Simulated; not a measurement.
Harmonic frequencies (cm⁻¹) at PBE0-D4/def2-TZVP from the program: 60, 127, 227, 261, 357, 478, 551, 639, 865, 922, 1045, 1108, 1125, 1146, 1195, 1217, 1304, 1379, 1388, 1436, 1448, 1477, 1480, 1525, 3064, 3070, 3074, 3146, 3161, 3164.

Each molecule was computed in one conformer, which needn't be the lowest.

(1) Which molecule is it?
A. `CCOC(F)F`
B. `CC(F)OCF`
C. `CC(O)(F)CF`
D. `CCOCF`

Answers

(1) B.

Wall times of runs on species here: PBE0-D4/def2-TZVP vibrational analysis (4 runs), 1.7 to 3.3 min each. They ran on 4 threads of Arm Neoverse V2 (where recorded). Some shared hosts; development build.
